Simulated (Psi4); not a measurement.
# S2 (sulfur dimer): UPBE0/cc-pVDZ (sweep point 1)

Aim: the vertical electron affinity of S2 (sulfur dimer) at UPBE0/cc-pVDZ (sweep point 1), from 2 runs. 

The calculation is run with Psi4 1.11.

### 1 Starting point

S2 has 2 atoms, charge 0, and is taken as a triplet. SMILES: `S=S`. The bond length is the measured one.

Bond lengths: S1–S2 1.889 Å.

### 2 The energy at UPBE0/cc-pVDZ (sweep point 1)

job.inp reads:

```
memory 1600 MB

molecule {
  0 3
  S      0.000000     0.000000     0.000000
  S      0.000000     0.000000     1.889200
  units angstrom
  symmetry c1
}

set basis cc-pVDZ
set reference uks
set puream true
set scf_type pk
set dft_radial_points 99
set dft_spherical_points 590
set maxiter 150

E, wfn = energy('pbe0', return_wfn=True)
```

Command:

```bash
$ psi4 -n 1 job.inp job.out
```

job.out, cut to the lines that bear on the results:

```text
[...]
  Running in c1 symmetry.
[...]
  Nuclear repulsion =   71.707265472962106
[...]
  Multiplicity = 3
[...]
  Nalpha       = 17
  Nbeta        = 15
[...]
    Number of basis functions: 36
[...]
   @UKS iter   1:  -796.07922044508757   -1.59002e-01   4.29592e-03 DIIS/ADIIS
[...]
   @UKS iter   6:  -796.09420544149987   -2.89004e-08   6.57717e-07 DIIS
[...]
   @S^2 Observed:                2.006090300E+00
[...]
    Orbital Energies [Eh]
    ---------------------
    Alpha Occupied:
       1A    -89.089229     2A    -89.089229     3A     -8.058014
       4A     -8.057939     5A     -5.992340     6A     -5.992284
       7A     -5.992284     8A     -5.992220     9A     -5.992220
      10A     -5.991507    11A     -0.871545    12A     -0.651691
      13A     -0.414818    14A     -0.396646    15A     -0.396646
      16A     -0.257558    17A     -0.257558
    Alpha Virtual:
      18A      0.009540    19A      0.298659    20A      0.395325
      21A      0.395325    22A      0.453691    23A      0.456152
      24A      0.477385    25A      0.477385    26A      0.499500
[...]
  @UKS Final Energy:  -796.09420544149987
   => Energetics <=
    Nuclear Repulsion Energy =             71.7072654729621064
    One-Electron Energy =               -1242.1632634955230969
    Two-Electron Energy =                 412.9355838439086597
    DFT Exchange-Correlation Energy =     -38.5737912628473865
    Empirical Dispersion Energy =           0.0000000000000000
    VV10 Nonlocal Energy =                  0.0000000000000000
    Total Energy =                       -796.0942054414997529
[...]
 Multipole Moments:
 ------------------------------------------------------------------------------------
     Multipole            Electronic (a.u.)      Nuclear  (a.u.)        Total (a.u.)
 ------------------------------------------------------------------------------------
 L = 1.  Multiply by 2.5417464519 to convert [e a0] to [Debye]
 Dipole X            :         -0.0000000            0.0000000           -0.0000000
 Dipole Y            :          0.0000000            0.0000000            0.0000000
 Dipole Z            :         -0.0000000            0.0000000           -0.0000000
 Magnitude           :                                                    0.0000000
[...]
```

It took 6.3 s on 1 thread of Intel Xeon Platinum 8488C (Sapphire Rapids), shared host; peak memory 0.39 GiB.

### 3 The doublet anion, same level

calc.in reads:

```
memory 1600 MB

molecule {
  -1 2
  S      0.000000     0.000000     0.000000
  S      0.000000     0.000000     1.889200
  symmetry c1
}

set basis cc-pVDZ
set reference uks
set puream true
set scf_type pk
set dft_radial_points 99
set dft_spherical_points 590
set maxiter 150

energy('pbe0')
```

Command:

```bash
$ psi4 -n 1 calc.in calc.out
```

calc.out, cut to the lines that bear on the results:

```text
[...]
  Running in c1 symmetry.
[...]
  Nuclear repulsion =   71.707265472962106
[...]
  Multiplicity = 2
[...]
  Nalpha       = 17
  Nbeta        = 16
[...]
    Number of basis functions: 36
[...]
   @UKS iter   1:  -796.05147128727140   -1.31253e-01   9.34678e-03 ADIIS/DIIS
[...]
   @UKS iter   6:  -796.13021496780345   -1.03965e-07   5.64526e-07 DIIS
[...]
   @S^2 Observed:                7.529477144E-01
[...]
    Orbital Energies [Eh]
    ---------------------
    Alpha Occupied:
       1A    -88.781771     2A    -88.781770     3A     -7.751102
       4A     -7.751031     5A     -5.688223     6A     -5.688159
       7A     -5.688081     8A     -5.687240     9A     -5.677678
      10A     -5.677613    11A     -0.573825    12A     -0.351088
      13A     -0.129201    14A     -0.119716    15A     -0.093163
      16A      0.019423    17A      0.049196
    Alpha Virtual:
      18A      0.277524    19A      0.565867    20A      0.667100
      21A      0.686183    22A      0.707977    23A      0.711897
      24A      0.740433    25A      0.763015    26A      0.763903
[...]
  @UKS Final Energy:  -796.13021496780345
   => Energetics <=
    Nuclear Repulsion Energy =             71.7072654729621064
    One-Electron Energy =               -1251.6178833665785533
    Two-Electron Energy =                 422.5977715744209036
    DFT Exchange-Correlation Energy =     -38.8173686486078466
    Empirical Dispersion Energy =           0.0000000000000000
    VV10 Nonlocal Energy =                  0.0000000000000000
    Total Energy =                       -796.1302149678034539
[...]
 Multipole Moments:
 ------------------------------------------------------------------------------------
     Multipole            Electronic (a.u.)      Nuclear  (a.u.)        Total (a.u.)
 ------------------------------------------------------------------------------------
 L = 1.  Multiply by 2.5417464519 to convert [e a0] to [Debye]
 Dipole X            :          0.0000000            0.0000000            0.0000000
 Dipole Y            :          0.0000000            0.0000000            0.0000000
 Dipole Z            :         -0.0000000            0.0000000           -0.0000000
 Magnitude           :                                                    0.0000000
[...]
```

Wall time 6.3 s (1 thread of Intel Xeon Platinum 8488C (Sapphire Rapids), shared host); peak memory 0.39 GiB.

### 4 What came out

At UPBE0/cc-pVDZ (sweep point 1):

```
                                         quantity          value
                         triplet S2: total energy  -796.09421 Eh
                        triplet S2: dipole moment         0.00 D
   triplet S2: HOMO energy (highest over α and β)       -7.01 eV
    triplet S2: LUMO energy (lowest over α and β)       -3.51 eV
                                 triplet S2: ⟨S²⟩          2.006
                      doublet anion: total energy  -796.13021 Eh
doublet anion: HOMO energy (highest over α and β)        1.57 eV
 doublet anion: LUMO energy (lowest over α and β)        3.66 eV
                              doublet anion: ⟨S²⟩          0.753
vertical electron affinity (to the doublet anion)       0.980 eV
```

At fixed nuclei the extra electron is bound by 0.98 eV (22.6 kcal/mol). The basis has no diffuse functions, so the error can be as large as this value. The HOMO (doublet anion) lies at positive energy, 1.57 eV; only total energies tell whether the electron is bound.
